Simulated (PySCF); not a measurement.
**doublet [SiF2]+ at 6 levels**

We compute a comparison of 6 runs (U-r2SCAN/def2-TZVP, U-revPBE/def2-TZVP, UCAM-B3LYP/def2-TZVP, UM06-L/def2-TZVP, USVWN5/def2-TZVP, UCCSD(T)/def2-TZVP) of doublet [SiF2]+. 

Program for the calculation: PySCF 2.14.0.

2 further runs of the same task are left out: 2 set aside as unsound or not needed. Runs told in other sessions of the task aren't counted.

## (1) Starting point

The species is [SiF2]+ (3 atoms), meant as a doublet with charge +1. As SMILES of the parent species, `F[Si]F`. The coordinates come from a PBE0-D4/def2-TZVP relaxation. That shape belongs to the parent species and isn't relaxed for this state.

Bond lengths: F1–Si2 1.602 Å, Si2–F3 1.602 Å. Angles: F1–Si2–F3 100.6°.

## (2) A single-point energy at U-r2SCAN/def2-TZVP (run 1)

The input, job.py:

```python
from pyscf import gto, dft

mol = gto.M(
    atom=[
    ('F', (0.166300, 1.246800, 0.229400)),
    ('Si', (-0.594900, -0.046400, -0.330100)),
    ('F', (0.428600, -1.200400, 0.100700)),
],
    charge=1,
    max_memory=1860,
    verbose=3,
    basis='def2-tzvp',
    spin=1,
)

mf = dft.UKS(mol, xc='r2scan')
mf.conv_tol = 1e-10
mf.grids.level = 5
mf.kernel()
if not mf.converged:
    mf = mf.newton().run(mf.mo_coeff, mf.mo_occ)

etot = mf.e_tot
print(f'total energy: {etot:.8f} hartree')
```

The run is started by

```
$ OMP_NUM_THREADS=1 python job.py
```

What it wrote:

```text
WARN: HOMO -0.272693516949161 >= LUMO -0.27269351694919

converged SCF energy = -488.867349396008  <S^2> = 0.75376446  2S+1 = 2.0037609
total energy: -488.86734940 hartree
```

It took 47 s on 1 thread of Arm Neoverse V1, shared host; peak memory 0.58 GiB.

## (3) A single-point energy at U-revPBE/def2-TZVP (run 2)

The input, job.py:

```python
from pyscf import gto, dft

mol = gto.M(
    atom=[
    ('F', (0.166300, 1.246800, 0.229400)),
    ('Si', (-0.594900, -0.046400, -0.330100)),
    ('F', (0.428600, -1.200400, 0.100700)),
],
    charge=1,
    basis='def2-tzvp',
    max_memory=1860,
    verbose=3,
    spin=1,
)

mf = dft.UKS(mol, xc='revpbe')
mf.grids.level = 5
mf.conv_tol = 1e-10
mf.kernel()
if not mf.converged:
    mf = mf.newton().run(mf.mo_coeff, mf.mo_occ)

e_final = mf.e_tot
print('E(%s) = %.9f' % ('REVPBE', e_final))
```

The run is started by

```
$ OMP_NUM_THREADS=1 python job.py
```

What it wrote:

```text
WARN: HOMO -0.263225209107503 >= LUMO -0.263225209107532

converged SCF energy = -488.848590775668  <S^2> = 0.75234196  2S+1 = 2.0023406
E(REVPBE) = -488.848590776
```

Run time: 19 s. Hardware: 1 thread of Arm Neoverse V1, shared host; peak memory 0.53 GiB.

Runs 3 to 4 aren't shown in full; the table further down has their settings and results.

## (4) A single-point energy at USVWN5/def2-TZVP (run 5)

The input, calc.py:

```python
from pyscf import gto, dft

system = gto.M(
    atom='F 0.166300 1.246800 0.229400; Si -0.594900 -0.046400 -0.330100; F 0.428600 -1.200400 0.100700',
    verbose=4,
    charge=1,
    max_memory=1860,
    spin=1,
    basis='def2-tzvp',
)

mf = dft.UKS(system, xc='svwn')
mf.conv_tol = 1e-10
mf.grids.level = 5
mf.kernel()
if not mf.converged:
    mf = mf.newton().run(mf.mo_coeff, mf.mo_occ)

etot = mf.e_tot
print('Final energy', etot)
```

The run is started by

```
$ OMP_NUM_THREADS=1 python calc.py
```

What it wrote:

```text
PySCF version 2.14.0

[INPUT] num. atoms = 3
[INPUT] num. electrons = 31
[INPUT] charge = 1
[INPUT] spin (= nelec alpha-beta = 2S) = 1
[INPUT] symmetry False subgroup None
[INPUT] Mole.unit = angstrom
[INPUT] Symbol           X                Y                Z      unit          X                Y                Z       unit  Magmom
[INPUT]  1 F      0.166300000000   1.246800000000   0.229400000000 AA    0.314261454515   2.356110532108   0.433503172975 Bohr   0.0
[INPUT]  2 Si    -0.594900000000  -0.046400000000  -0.330100000000 AA   -1.124198071504  -0.087683292180  -0.623798593719 Bohr   0.0
[INPUT]  3 F      0.428600000000  -1.200400000000   0.100700000000 AA    0.809936616989  -2.268427239928   0.190295420744 Bohr   0.0

nuclear repulsion = 100.658413652761
number of shells = 35
number of NR pGTOs = 155
number of NR cGTOs = 99
basis = def2-tzvp
ecp = {}

[... 81 lines left out ...]
converged SCF energy = -486.56234648367  <S^2> = 0.75123238  2S+1 = 2.001232
Final energy -486.5623464836696
```

Run time: 12 s. Hardware: 1 thread of Arm Neoverse V1, shared host; peak memory 0.35 GiB.

## (5) The energy at UCCSD(T)/def2-TZVP (run 6)

The input, mol.xyz:

```xyz
3
F2Si
F      0.166300     1.246800     0.229400
Si    -0.594900    -0.046400    -0.330100
F      0.428600    -1.200400     0.100700
```

The input, input.py:

```python
from pyscf import gto, scf, cc

mol = gto.M(
    atom='mol.xyz',
    verbose=3,
    charge=1,
    basis='def2-tzvp',
    max_memory=1860,
    spin=1,
)

mf = scf.UHF(mol)
mf.conv_tol = 1e-10
mf.kernel()
if not mf.converged:
    mf = mf.newton().run(mf.mo_coeff, mf.mo_occ)

mycc = cc.CCSD(mf, frozen=7)
mycc.kernel()
e_t = mycc.ccsd_t()
etot = mycc.e_tot + e_t
print('E = %.10f Eh' % etot)
```

The run is started by

```
$ OMP_NUM_THREADS=1 python input.py
```

What it wrote:

```text
converged SCF energy = -487.637586602258  <S^2> = 0.7550663  2S+1 = 2.0050599
E(UCCSD) = -488.2087921342675  E_corr = -0.5712055320092385
UCCSD(T) correction = -0.0190172484892323
E = -488.2278093828 Eh
```

It took 2.9 min on 1 thread of Arm Neoverse V1, shared host; peak memory 3.2 GiB.

## (6) Overview of the runs

| run | level | integration grid | frozen core orbitals | energy (Eh) | HOMO energy (eV) | LUMO energy (eV) | ⟨S²⟩ | wall time |
| --- | --- | --- | --- | --- | --- | --- | --- | --- |
| 1 | U-r2SCAN/def2-TZVP | 5 | – | -488.867349 | -16.81 | -13.88 | 0.754 | 47 s |
| 2 | U-revPBE/def2-TZVP | 5 | – | -488.848591 | -16.30 | -14.30 | 0.752 | 19 s |
| 3 | UCAM-B3LYP/def2-TZVP | 5 | – | -488.933125 | -19.26 | -12.68 | 0.753 | 29 s |
| 4 | UM06-L/def2-TZVP | 5 | – | -488.929799 | -16.54 | -14.36 | 0.753 | 47 s |
| 5 | USVWN5/def2-TZVP | 5 | – | -486.562346 | -16.39 | -14.91 | 0.751 | 12 s |
| 6 | UCCSD(T)/def2-TZVP | – | 7 | -488.227809 | -21.82 | -9.40 | 0.755 | 2.9 min |

## (7) Outcome

| quantity | value |
| --- | --- |
| run 6: total energy | -488.22781 Eh |
| run 6: HOMO energy (Hartree–Fock orbitals) (highest over α and β) | -21.82 eV |
| run 6: LUMO energy (Hartree–Fock orbitals) (lowest over α and β) | -9.40 eV |
| run 6: correlation energy (7 core orbitals frozen) | -590.2 mEh |
| run 6: (T) correction | -19.02 mEh |
| run 6: ⟨S²⟩ of the reference determinant | 0.755 |
| run 6: T1 diagnostic | 0.020 |

In words: Totals of different functionals can't be ranked against each other. All runs together took 5.5 min, the longest 2.9 min.
